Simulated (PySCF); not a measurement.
# C₄H₇F: spin-spin couplings at several levels of theory, part 3 of 4

PySCF 2.14.0. Atoms count from 0. The steps go on from the part before.

**9. J couplings: BHandHLYP/pcJ-1**

Job settings and geometry (Å):

```
{"job": {"kind": "j", "xc": "BHandHLYP", "basis": "pcJ-1"}, "charge": 0, "multiplicity": 1}
C      1.871841     0.374227    -0.106455
C      0.806827    -0.393842    -0.325422
C     -0.417889    -0.401444     0.536268
C     -1.662481     0.030387    -0.213566
F     -0.242921     0.431679     1.620722
H      2.739558     0.350174    -0.770187
H      1.902914     1.048039     0.753132
H      0.776319    -1.075451    -1.183863
H     -0.566364    -1.424398     0.933992
H     -1.864686    -0.647340    -1.056110
H     -2.533140     0.021955     0.457573
H     -1.527650     1.047887    -0.609340
```

With the program's defaults for keys left out, this is: BHandHLYP/pcJ-1 indirect spin-spin coupling, non-relativistic, gas phase.

What it wrote:

```text
coarse grid: 9776 points
cycle   1  E = -256.2392934398  dE =  4.697e-01  |g| = 5.205e-01  |ddm| = 2.555e+00
cycle   2  E = -256.2467585316  dE = -7.465e-03  |g| = 5.491e-01  |ddm| = 6.627e-01
cycle   3  E = -256.2920196102  dE = -4.526e-02  |g| = 5.426e-02  |ddm| = 3.503e-01
cycle   4  E = -256.2924510736  dE = -4.315e-04  |g| = 2.894e-02  |ddm| = 4.939e-02
cycle   5  E = -256.2926426322  dE = -1.916e-04  |g| = 5.540e-03  |ddm| = 2.344e-02
cycle   6  E = -256.2926492301  dE = -6.598e-06  |g| = 2.102e-03  |ddm| = 4.887e-03
final grid: 94040 points
cycle   7  E = -256.3222283913  dE = -4.680e-05  |g| = 3.123e-03  |ddm| = 9.861e-03
cycle   8  E = -256.3222277417  dE =  6.496e-07  |g| = 3.579e-03  |ddm| = 4.593e-03
cycle   9  E = -256.3222306023  dE = -2.861e-06  |g| = 3.003e-04  |ddm| = 2.441e-03
cycle  10  E = -256.3222306172  dE = -1.495e-08  |g| = 1.423e-04  |ddm| = 2.976e-04
cycle  11  E = -256.3222306217  dE = -4.488e-09  |g| = 8.661e-06  |ddm| = 1.022e-04
cycle  12  E = -256.3222306217  dE = -2.422e-11  |g| = 3.948e-06  |ddm| = 1.609e-05
converged SCF energy = -256.3222306217

Indirect spin-spin couplings (Hz)
  i      j    bonds     total        FC       PSO       DSO        SD
  0 C    1 C    1     90.266   100.239   -10.129     0.156         -
  0 C    2 C    2     -4.437    -4.143    -0.269    -0.024         -
  0 C    3 C    3      5.004     4.938     0.127    -0.062         -
  0 C    4 F    3     15.056    17.069    -1.784     0.016    -0.246
  0 C    5 H    1    182.737   181.877     0.326     0.535         -
  0 C    6 H    1    183.362   182.601     0.141     0.621         -
  0 C    7 H    2     -6.105    -4.334    -1.250    -0.520         -
  0 C    8 H    3      8.161     8.252     0.309    -0.400         -
  0 C    9 H    4      0.299     0.304     0.276    -0.281         -
  0 C   10 H    4      1.768     1.786     0.354    -0.373         -
  0 C   11 H    4     -0.463    -0.458     0.048    -0.053         -
  1 C    2 C    1     59.995    61.425    -1.702     0.273         -
  1 C    3 C    2     -2.995    -2.818    -0.191     0.015         -
  1 C    4 F    2     21.438    23.911    -2.974    -0.045     0.546
  1 C    5 H    2     -4.793    -2.992    -1.312    -0.489         -
  1 C    6 H    2     -7.682    -5.713    -1.543    -0.426         -
  1 C    7 H    1    174.470   173.429     0.210     0.832         -
  1 C    8 H    2     -8.558    -8.439    -0.078    -0.040         -
  1 C    9 H    3      1.230     1.252    -0.080     0.057         -
  1 C   10 H    3      9.403     9.430     0.404    -0.431         -
  1 C   11 H    3      3.543     3.505    -0.041     0.079         -
  2 C    3 C    1     50.461    51.084    -0.861     0.237         -
  2 C    4 F    1   -194.659  -240.259    22.985     0.844    21.772
  2 C    5 H    3     11.639    11.720     0.350    -0.430         -
  2 C    6 H    3      8.027     8.087    -0.041    -0.020         -
  2 C    7 H    2     11.449    11.551    -0.034    -0.069         -
  2 C    8 H    1    166.078   165.335    -0.450     1.193         -
  2 C    9 H    2      0.615     0.566     0.076    -0.026         -
  2 C   10 H    2     -7.447    -7.324    -0.068    -0.054         -
  2 C   11 H    2     -8.675    -8.586    -0.059    -0.030         -
  3 C    4 F    2     27.734    29.212    -1.925    -0.081     0.527
  3 C    5 H    4     -2.966    -2.958     0.286    -0.294         -
  3 C    6 H    4     -2.924    -2.900     0.196    -0.219         -
  3 C    7 H    3      2.453     2.444     0.046    -0.037         -
  3 C    8 H    2     -5.473    -5.364     0.043    -0.152         -
  3 C    9 H    1    140.192   138.403     1.151     0.639         -
  3 C   10 H    1    146.202   144.541     1.010     0.651         -
  3 C   11 H    1    146.534   144.904     0.955     0.675         -
  4 F    5 H    4      4.134     4.542     1.205    -1.433    -0.180
  4 F    6 H    4      1.466     1.890    -1.805     1.297     0.084
  4 F    7 H    3     24.055    25.619     0.805    -2.109    -0.259
  4 F    8 H    2     60.166    56.294     8.614    -1.007    -3.736
  4 F    9 H    3     54.806    56.041     1.128    -2.089    -0.274
  4 F   10 H    3      7.726     6.868     1.484    -0.178    -0.449
  4 F   11 H    3      8.939     8.242     1.361    -0.270    -0.395
  5 H    6 H    2     -0.775    -0.980     3.612    -3.407         -
  5 H    7 H    3     14.180    14.633     0.194    -0.647         -
  5 H    8 H    4     -4.604    -4.481     1.515    -1.638         -
  5 H   11 H    5      0.175     0.252     0.651    -0.728         -
  6 H    7 H    3     20.761    21.304     2.626    -3.169         -
  6 H    8 H    4     -4.742    -4.561     1.239    -1.420         -
  6 H   10 H    5     -0.551    -0.430     1.035    -1.156         -
  7 H    8 H    3      4.241     4.244     0.372    -0.374         -
  7 H    9 H    4      0.467     0.428    -0.958     0.996         -
  7 H   10 H    4      0.192     0.255     1.515    -1.577         -
  7 H   11 H    4     -0.305    -0.240     0.531    -0.596         -
  8 H    9 H    3      2.326     2.380     0.301    -0.354         -
  8 H   10 H    3      5.587     5.669     0.260    -0.342         -
  8 H   11 H    3     15.511    15.639     2.727    -2.854         -
  9 H   10 H    2    -17.793   -17.880     2.639    -2.552         -
  9 H   11 H    2    -17.911   -17.992     2.554    -2.473         -
 10 H   11 H    2    -15.582   -15.654     2.553    -2.480         -
```

Wall time 27 s (1 thread of Arm Neoverse V2, shared host); peak memory 0.85 GiB.

In short: J(C2,F4) -194.7 Hz, J(C0,H6) 183.4 Hz, J(C0,H5) 182.7 Hz (means over like pairs).

**10. Indirect couplings: B3LYP/pcJ-0**

Same as in step 9 but for these lines:

```diff
@@ -1,2 +1,2 @@
-{"job": {"kind": "j", "xc": "BHandHLYP", "basis": "pcJ-1"}, "charge": 0, "multiplicity": 1}
+{"job": {"kind": "j", "xc": "B3LYP", "basis": "pcJ-0"}, "charge": 0, "multiplicity": 1}
 C      1.871841     0.374227    -0.106455
```

Level: B3LYP/pcJ-0 indirect spin-spin coupling, non-relativistic, gas phase.

What it wrote:

```text
coarse grid: 9776 points
cycle   1  E = -255.9806606746  dE =  1.058e-01  |g| = 5.688e-01  |ddm| = 3.098e+00
cycle   2  E = -255.9510212918  dE =  2.964e-02  |g| = 7.347e-01  |ddm| = 1.109e+00
cycle   3  E = -256.0432618475  dE = -9.224e-02  |g| = 8.848e-02  |ddm| = 6.005e-01
cycle   4  E = -256.0446757365  dE = -1.414e-03  |g| = 4.729e-02  |ddm| = 1.244e-01
cycle   5  E = -256.0452109606  dE = -5.352e-04  |g| = 1.396e-02  |ddm| = 4.943e-02
cycle   6  E = -256.0452586624  dE = -4.770e-05  |g| = 9.539e-04  |ddm| = 1.276e-02
cycle   7  E = -256.0452587989  dE = -1.365e-07  |g| = 5.943e-04  |ddm| = 1.422e-03
final grid: 94040 points
cycle   8  E = -256.0036789499  dE = -6.815e-05  |g| = 4.575e-03  |ddm| = 9.298e-03
cycle   9  E = -256.0036784908  dE =  4.591e-07  |g| = 3.585e-03  |ddm| = 6.444e-03
cycle  10  E = -256.0036813213  dE = -2.830e-06  |g| = 1.144e-03  |ddm| = 4.283e-03
cycle  11  E = -256.0036815523  dE = -2.310e-07  |g| = 4.545e-04  |ddm| = 1.190e-03
cycle  12  E = -256.0036815989  dE = -4.659e-08  |g| = 8.124e-05  |ddm| = 4.195e-04
cycle  13  E = -256.0036816005  dE = -1.588e-09  |g| = 7.749e-06  |ddm| = 7.501e-05
cycle  14  E = -256.0036816005  dE = -7.617e-12  |g| = 3.811e-06  |ddm| = 9.548e-06
converged SCF energy = -256.0036816005

Indirect spin-spin couplings (Hz)
  i      j    bonds     total        FC       PSO       DSO        SD
  0 C    1 C    1     59.153    69.251   -10.273     0.175         -
  0 C    2 C    2     -3.432    -3.099    -0.313    -0.021         -
  0 C    3 C    3      2.688     2.660     0.088    -0.060         -
  0 C    4 F    3      2.441     4.615    -2.121     0.030    -0.082
  0 C    5 H    1    149.165   148.164     0.343     0.659         -
  0 C    6 H    1    150.362   149.428     0.191     0.743         -
  0 C    7 H    2     -4.058    -2.075    -1.504    -0.480         -
  0 C    8 H    3      4.679     4.979     0.083    -0.383         -
  0 C    9 H    4      0.182     0.323     0.133    -0.273         -
  0 C   10 H    4      0.933     1.104     0.192    -0.364         -
  0 C   11 H    4     -0.352    -0.292    -0.010    -0.050         -
  1 C    2 C    1     35.720    37.157    -1.718     0.281         -
  1 C    3 C    2     -1.065    -0.895    -0.186     0.016         -
  1 C    4 F    2     12.668    14.989    -2.999    -0.008     0.685
  1 C    5 H    2     -1.919     0.072    -1.540    -0.450         -
  1 C    6 H    2     -5.683    -3.565    -1.731    -0.387         -
  1 C    7 H    1    143.052   141.729     0.369     0.954         -
  1 C    8 H    2     -3.877    -3.788    -0.077    -0.013         -
  1 C    9 H    3      0.999     0.979    -0.043     0.064         -
  1 C   10 H    3      8.656     8.810     0.265    -0.419         -
  1 C   11 H    3      2.688     2.621    -0.016     0.083         -
  2 C    3 C    1     29.403    29.977    -0.820     0.246         -
  2 C    4 F    1   -313.294  -352.695    18.864     0.995    19.542
  2 C    5 H    3      9.918    10.136     0.199    -0.417         -
  2 C    6 H    3      6.217     6.296    -0.067    -0.013         -
  2 C    7 H    2     10.300    10.501    -0.157    -0.044         -
  2 C    8 H    1    130.449   129.383    -0.244     1.309         -
  2 C    9 H    2      1.730     1.767    -0.035    -0.002         -
  2 C   10 H    2     -5.084    -4.973    -0.083    -0.029         -
  2 C   11 H    2     -6.043    -5.997    -0.041    -0.006         -
  3 C    4 F    2     12.007    13.102    -1.817    -0.045     0.767
  3 C    5 H    4     -1.895    -1.784     0.176    -0.287         -
  3 C    6 H    4     -1.788    -1.684     0.111    -0.215         -
  3 C    7 H    3      1.179     1.186     0.020    -0.027         -
  3 C    8 H    2     -2.856    -2.728    -0.006    -0.122         -
  3 C    9 H    1    111.188   109.313     1.119     0.756         -
  3 C   10 H    1    116.972   115.229     0.978     0.764         -
  3 C   11 H    1    118.006   116.293     0.923     0.789         -
  4 F    5 H    4      3.936     4.725     0.724    -1.373    -0.141
  4 F    6 H    4      1.217     1.587    -1.666     1.272     0.025
  4 F    7 H    3     14.562    15.380     1.325    -1.987    -0.155
  4 F    8 H    2     41.283    35.983     9.360    -0.720    -3.339
  4 F    9 H    3     41.964    42.318     1.751    -1.965    -0.140
  4 F   10 H    3      5.410     3.757     2.096    -0.082    -0.360
  4 F   11 H    3      7.268     5.623     2.153    -0.172    -0.336
  5 H    6 H    2      0.973     1.945     2.163    -3.135         -
  5 H    7 H    3     10.959    11.772    -0.249    -0.565         -
  5 H    8 H    4     -3.512    -2.842     0.916    -1.586         -
  5 H    9 H    5     -0.305     0.091     0.501    -0.897         -
  6 H    7 H    3     17.092    18.714     1.433    -3.055         -
  6 H    8 H    4     -3.590    -2.899     0.678    -1.369         -
  6 H    9 H    5     -0.506     0.042     0.710    -1.258         -
  6 H   10 H    5     -0.699    -0.166     0.600    -1.133         -
  7 H    8 H    3      2.530     2.676     0.133    -0.279         -
  7 H    9 H    4      0.617     0.293    -0.688     1.013         -
  7 H   10 H    4     -0.457     0.072     0.991    -1.521         -
  7 H   11 H    4     -0.351    -0.105     0.300    -0.546         -
  8 H    9 H    3      1.822     2.030     0.054    -0.262         -
  8 H   10 H    3      4.966     5.164     0.055    -0.253         -
  8 H   11 H    3     13.272    14.239     1.773    -2.740         -
  9 H   10 H    2    -14.261   -13.450     1.479    -2.290         -
  9 H   11 H    2    -14.233   -13.436     1.410    -2.207         -
 10 H   11 H    2    -12.258   -11.447     1.415    -2.226         -
```

Run time: 7 s. Hardware: 1 thread of Arm Neoverse V2, shared host; peak memory 0.44 GiB.

Key values: J(C2,F4) -313.3 Hz, J(C0,H6) 150.4 Hz, J(C0,H5) 149.2 Hz (means over like pairs).

**11. Spin-spin couplings: B3LYP/def2-TZVP**

Same as in step 10 but for these lines:

```diff
@@ -1,2 +1,2 @@
-{"job": {"kind": "j", "xc": "B3LYP", "basis": "pcJ-0"}, "charge": 0, "multiplicity": 1}
+{"job": {"kind": "j", "xc": "B3LYP", "basis": "def2-TZVP"}, "charge": 0, "multiplicity": 1}
 C      1.871841     0.374227    -0.106455
```

Method: B3LYP/def2-TZVP indirect spin-spin coupling, non-relativistic, gas phase.

What it wrote:

```text
coarse grid: 9776 points
cycle   1  E = -256.5018481822  dE =  3.602e-01  |g| = 5.920e-01  |ddm| = 2.416e+00
cycle   2  E = -256.4438303020  dE =  5.802e-02  |g| = 8.572e-01  |ddm| = 1.200e+00
cycle   3  E = -256.5677910409  dE = -1.240e-01  |g| = 1.084e-01  |ddm| = 7.874e-01
cycle   4  E = -256.5698291232  dE = -2.038e-03  |g| = 4.084e-02  |ddm| = 9.006e-02
cycle   5  E = -256.5701790678  dE = -3.499e-04  |g| = 1.350e-02  |ddm| = 3.219e-02
cycle   6  E = -256.5702189675  dE = -3.990e-05  |g| = 3.926e-03  |ddm| = 1.067e-02
cycle   7  E = -256.5702225155  dE = -3.548e-06  |g| = 3.196e-04  |ddm| = 2.795e-03
final grid: 94040 points
cycle   8  E = -256.5670602584  dE = -5.367e-05  |g| = 6.035e-03  |ddm| = 5.772e-02
cycle   9  E = -256.5670545768  dE =  5.682e-06  |g| = 8.154e-03  |ddm| = 8.820e-03
cycle  10  E = -256.5670679172  dE = -1.334e-05  |g| = 1.138e-03  |ddm| = 5.277e-03
cycle  11  E = -256.5670681161  dE = -1.989e-07  |g| = 3.330e-04  |ddm| = 1.004e-03
cycle  12  E = -256.5670681374  dE = -2.131e-08  |g| = 1.273e-04  |ddm| = 2.607e-04
cycle  13  E = -256.5670681412  dE = -3.753e-09  |g| = 3.085e-05  |ddm| = 1.036e-04
cycle  14  E = -256.5670681414  dE = -2.102e-10  |g| = 3.905e-06  |ddm| = 2.760e-05
converged SCF energy = -256.5670681414

Indirect spin-spin couplings (Hz)
  i      j    bonds     total        FC       PSO       DSO        SD
  0 C    1 C    1     76.559    85.607    -9.196     0.147         -
  0 C    2 C    2     -1.638    -1.328    -0.285    -0.025         -
  0 C    3 C    3      2.547     2.486     0.123    -0.062         -
  0 C    4 F    3     15.581    17.618    -1.912     0.016    -0.140
  0 C    5 H    1    161.088   159.899     0.622     0.568         -
  0 C    6 H    1    161.356   160.243     0.462     0.651         -
  0 C    7 H    2     -1.020     0.698    -1.199    -0.520         -
  0 C    8 H    3      3.903     4.040     0.263    -0.400         -
  0 C    9 H    4      0.458     0.490     0.250    -0.282         -
  0 C   10 H    4      1.260     1.321     0.312    -0.372         -
  0 C   11 H    4     -0.278    -0.275     0.051    -0.054         -
  1 C    2 C    1     47.859    49.431    -1.844     0.272         -
  1 C    3 C    2      0.379     0.585    -0.221     0.015         -
  1 C    4 F    2     15.223    18.499    -3.488    -0.044     0.255
  1 C    5 H    2      0.314     2.073    -1.270    -0.489         -
  1 C    6 H    2     -2.628    -0.729    -1.472    -0.427         -
  1 C    7 H    1    154.504   153.185     0.451     0.868         -
  1 C    8 H    2     -3.135    -2.990    -0.113    -0.032         -
  1 C    9 H    3      0.956     0.989    -0.093     0.060         -
  1 C   10 H    3      8.755     8.876     0.308    -0.429         -
  1 C   11 H    3      2.995     2.963    -0.048     0.081         -
  2 C    3 C    1     39.507    40.202    -0.931     0.236         -
  2 C    4 F    1   -266.524  -306.997    20.069     0.866    19.537
  2 C    5 H    3      9.418     9.594     0.252    -0.429         -
  2 C    6 H    3      6.399     6.438    -0.024    -0.016         -
  2 C    7 H    2     13.266    13.386    -0.049    -0.070         -
  2 C    8 H    1    145.814   144.717    -0.121     1.218         -
  2 C    9 H    2      2.649     2.589     0.087    -0.027         -
  2 C   10 H    2     -5.489    -5.353    -0.087    -0.049         -
  2 C   11 H    2     -6.278    -6.181    -0.071    -0.026         -
  3 C    4 F    2     21.781    23.685    -2.199    -0.078     0.373
  3 C    5 H    4     -1.870    -1.819     0.242    -0.293         -
  3 C    6 H    4     -1.768    -1.734     0.185    -0.219         -
  3 C    7 H    3      1.324     1.339     0.021    -0.036         -
  3 C    8 H    2     -2.681    -2.543     0.008    -0.146         -
  3 C    9 H    1    123.329   121.250     1.415     0.664         -
  3 C   10 H    1    128.961   126.997     1.290     0.674         -
  3 C   11 H    1    128.797   126.857     1.243     0.697         -
  4 F    5 H    4      4.134     4.903     0.790    -1.423    -0.136
  4 F    6 H    4      1.905     2.500    -1.890     1.300    -0.005
  4 F    7 H    3     19.500    21.899    -0.200    -2.095    -0.104
  4 F    8 H    2     51.144    47.164     8.448    -0.960    -3.508
  4 F    9 H    3     48.106    50.187     0.164    -2.074    -0.170
  4 F   10 H    3      6.780     6.398     1.011    -0.160    -0.468
  4 F   11 H    3      8.557     8.213     1.044    -0.251    -0.450
  5 H    6 H    2      3.020     3.427     2.945    -3.352         -
  5 H    7 H    3      9.661    10.008     0.278    -0.625         -
  5 H    8 H    4     -2.792    -2.433     1.269    -1.627         -
  6 H    7 H    3     15.298    16.456     1.990    -3.148         -
  6 H    8 H    4     -2.744    -2.467     1.130    -1.407         -
  6 H    9 H    5     -0.220     0.032     1.032    -1.285         -
  6 H   10 H    5     -0.439    -0.231     0.942    -1.150         -
  7 H    8 H    3      2.294     2.263     0.384    -0.353         -
  7 H    9 H    4      0.655     0.435    -0.778     0.999         -
  7 H   10 H    4     -0.184     0.131     1.251    -1.567         -
  7 H   11 H    4     -0.218    -0.136     0.500    -0.583         -
  8 H    9 H    3      1.764     1.768     0.328    -0.332         -
  8 H   10 H    3      4.821     4.849     0.291    -0.318         -
  8 H   11 H    3     11.906    12.580     2.157    -2.831         -
  9 H   10 H    2    -12.534   -12.337     2.288    -2.486         -
  9 H   11 H    2    -12.596   -12.412     2.223    -2.407         -
 10 H   11 H    2    -10.422   -10.222     2.214    -2.413         -
```

Run time: 24 s. Hardware: 1 thread of Arm Neoverse V2, shared host; peak memory 0.78 GiB.

This basis has no tight s functions, so the Fermi-contact terms are rough.

In short: J(C2,F4) -266.5 Hz, J(C0,H6) 161.4 Hz, J(C0,H5) 161.1 Hz (means over like pairs).

(Part 3 of 4 ends here.)
